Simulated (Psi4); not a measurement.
# U-r2SCAN/6-311G(d,p) (sfX2C, density fitting) run of CH4FSi (SMILES [CH2][SiH2]F)

Aim: the vertical electron affinity of CH4FSi at U-r2SCAN/6-311G** (sfX2C, density fitting), from 2 runs. 

Program for the calculation: Psi4 1.11.

6 further runs of the same task are left out: 6 set aside as unsound or not needed.

**1. Starting point**

CH4FSi has 7 atoms, charge 0, and is taken as a doublet. SMILES: `[CH2][SiH2]F`. The coordinates come from a PBE0-D4/def2-TZVP relaxation. This is one conformer, not always the lowest.

Bond lengths: C1–Si2 1.828 Å, Si2–F3 1.601 Å, C1–H4 1.085 Å, C1–H5 1.086 Å, Si2–H6 1.486 Å, Si2–H7 1.486 Å. Angles: C1–Si2–F3 109.0°, C1–Si2–H6 111.6°, C1–Si2–H7 111.7°, F3–Si2–H6 107.8°, F3–Si2–H7 107.6°, Si2–C1–H4 122.6°, Si2–C1–H5 122.3°, H6–Si2–H7 109.0°, H4–C1–H5 115.1°.

**2. The energy at U-r2SCAN/6-311G(d,p) (sfX2C, density fitting)**

Contents of calc.py:

```python
import psi4

psi4.set_memory(1600000000)
psi4.set_num_threads(1)
psi4.set_output_file('run.log', False)

mol = psi4.geometry("""
0 2
C     -1.64765221     0.53120201    -1.16369335
Si     1.11229280    -0.29725392     0.74171750
F      1.23323527    -3.30607586     1.04029423
H     -2.90261933    -0.88061237    -1.96248058
H     -2.14672888     2.47686403    -1.58340152
H      0.96357135     0.81371607     3.31703627
H      3.50355224     0.53384763    -0.47564407
units au
no_reorient
no_com
""")

psi4.set_options({
    'reference': 'uks',
    'scf_type': 'disk_df',
    'relativistic': 'x2c',
})

e, wfn = psi4.energy('r2scan/6-311G**', return_wfn=True)
print(f'total energy {e:.8f} hartree = {e * 27.211386:.5f} eV')
```

On the command line:

```console
$ python calc.py
```

run.log:

```text
[...]
  Running in c1 symmetry.
[...]
  Nuclear repulsion =  107.849747826140558
[...]
  Multiplicity = 2
[...]
  Nalpha       = 17
  Nbeta        = 16
[...]
    Number of basis functions: 86
[...]
    WARNING: The X2C and Dirac Hamiltonians have substatially different eigenvalues!
             This is probably caused by the recontraction of the basis set.
[...]
   @DF-UKS iter   1:  -430.23367732431961   -3.80508e-01   8.48705e-03 DIIS/ADIIS
[...]
   @DF-UKS iter   9:  -430.45371646774385   -5.63925e-08   7.22607e-07 DIIS
[...]
   @S^2 Observed:                7.557324134E-01
[...]
    Orbital Energies [Eh]
    ---------------------
    Alpha Occupied:
       1A    -65.962436     2A    -24.477176     3A    -10.057385
       4A     -5.253216     5A     -3.572625     6A     -3.568264
       7A     -3.567984     8A     -1.142034     9A     -0.674204
      10A     -0.508710    11A     -0.424062    12A     -0.402285
      13A     -0.400819    14A     -0.387042    15A     -0.322735
      16A     -0.319120    17A     -0.232639
    Alpha Virtual:
      18A      0.001559    19A      0.045805    20A      0.068872
      21A      0.100926    22A      0.108568    23A      0.120283
      24A      0.152871    25A      0.229702    26A      0.262791
[...]
  @DF-UKS Final Energy:  -430.45371646774385
   => Energetics <=
    Nuclear Repulsion Energy =            107.8497478261405575
    One-Electron Energy =                -809.7339677090596979
    Two-Electron Energy =                 309.8196892911869895
    DFT Exchange-Correlation Energy =     -38.3891858760116733
    Empirical Dispersion Energy =           0.0000000000000000
    VV10 Nonlocal Energy =                  0.0000000000000000
    Total Energy =                       -430.4537164677438454
[...]
 Multipole Moments:
 ------------------------------------------------------------------------------------
     Multipole            Electronic (a.u.)      Nuclear  (a.u.)        Total (a.u.)
 ------------------------------------------------------------------------------------
 L = 1.  Multiply by 2.5417464519 to convert [e a0] to [Debye]
 Dipole X            :        -16.4622237           16.2030788           -0.2591450
 Dipole Y            :         28.3844076          -27.7852102            0.5991974
 Dipole Z            :        -12.2783347           12.0600431           -0.2182917
 Magnitude           :                                                    0.6883639
[...]
```

The script printed:

```text
total energy -430.45371647 hartree = -11713.24223 eV
```

It took 9.3 s on 1 thread of INTEL XEON PLATINUM 8581C at 2.30GHz (Emerald Rapids), shared host; peak memory 0.95 GiB.

**3. The singlet anion, same level**

Contents of ch4fsi.in:

```
memory 1.6 GB

molecule geom {
  -1 1
  C
  Si 1 1.828093
  F 2 1.6013 1 108.95364
  H 1 1.085294 2 122.58859 3 -1.70039
  H 1 1.085888 4 115.10115 2 179.81486
  H 2 1.486285 3 107.75494 1 121.27551
  H 2 1.486491 6 108.99041 3 -116.52394
  units angstrom
  no_reorient
  no_com
}

set {
  reference uks
  scf_type disk_df
  relativistic x2c
}

energy("r2scan/6-311G**")
```

On the command line:

```console
$ psi4 -n 1 ch4fsi.in ch4fsi.out
```

ch4fsi.out:

```text
[...]
  Running in c1 symmetry.
[...]
  Nuclear repulsion =  107.849738465754371
[...]
  Multiplicity = 1
[...]
  Nalpha       = 17
  Nbeta        = 17
[...]
    Number of basis functions: 86
[...]
    WARNING: The X2C and Dirac Hamiltonians have substatially different eigenvalues!
             This is probably caused by the recontraction of the basis set.
[...]
   @DF-UKS iter   1:  -429.95378659645075   -1.00618e-01   1.19860e-02 DIIS/ADIIS
[...]
   @DF-UKS iter  10:  -430.46702835616276   -5.66848e-09   2.01193e-07 DIIS
[...]
   @S^2 Observed:               -9.592326933E-14
[...]
    Orbital Energies [Eh]
    ---------------------
    Alpha Occupied:
       1A    -65.736228     2A    -24.279584     3A     -9.737711
       4A     -5.025074     5A     -3.345563     6A     -3.340536
       7A     -3.338508     8A     -0.946191     9A     -0.371855
      10A     -0.292523    11A     -0.211369    12A     -0.203140
      13A     -0.187675    14A     -0.120748    15A     -0.107643
      16A     -0.063040    17A      0.094468
    Alpha Virtual:
      18A      0.197275    19A      0.238884    20A      0.255904
      21A      0.289997    22A      0.311899    23A      0.320789
      24A      0.326623    25A      0.440330    26A      0.454361
[...]
  @DF-UKS Final Energy:  -430.46702835616276
   => Energetics <=
    Nuclear Repulsion Energy =            107.8497384657543705
    One-Electron Energy =                -817.4068340697452868
    Two-Electron Energy =                 317.7116628623990096
    DFT Exchange-Correlation Energy =     -38.6215956145708574
    Empirical Dispersion Energy =           0.0000000000000000
    VV10 Nonlocal Energy =                  0.0000000000000000
    Total Energy =                       -430.4670283561627571
[...]
 Multipole Moments:
 ------------------------------------------------------------------------------------
     Multipole            Electronic (a.u.)      Nuclear  (a.u.)        Total (a.u.)
 ------------------------------------------------------------------------------------
 L = 1.  Multiply by 2.5417464519 to convert [e a0] to [Debye]
 Dipole X            :          0.0024357            0.0031452            0.0055808
 Dipole Y            :         -4.3037966            3.9121288           -0.3916678
 Dipole Z            :          4.6138226           -3.2713769            1.3424457
 Magnitude           :                                                    1.3984260
[...]
```

It took 10 s on 1 thread of INTEL XEON PLATINUM 8581C at 2.30GHz (Emerald Rapids), shared host; peak memory 0.95 GiB.

**4. What came out**

Level: U-r2SCAN/6-311G** (sfX2C, density fitting).

| quantity | value |
| --- | --- |
| doublet CH4FSi: total energy | -430.45372 Eh |
| doublet CH4FSi: dipole moment | 1.75 D |
| doublet CH4FSi: HOMO energy (highest over α and β) | -6.33 eV |
| doublet CH4FSi: LUMO energy (lowest over α and β) | -3.08 eV |
| doublet CH4FSi: ⟨S²⟩ | 0.756 |
| singlet anion: total energy | -430.46703 Eh |
| singlet anion: HOMO energy | 2.57 eV |
| singlet anion: LUMO energy | 5.37 eV |
| singlet anion: HOMO–LUMO gap (to an unbound level, set by the basis) | 2.80 eV |
| vertical electron affinity (to the singlet anion) | 0.362 eV |

**Reading.** At fixed nuclei the extra electron is bound by 0.36 eV (35.0 kJ/mol). The basis has no diffuse functions, so the error can be as large as this value. The HOMO (singlet anion) lies at positive energy, 2.57 eV, as semi-local functionals often give for anions; only total energies tell whether the electron is bound.
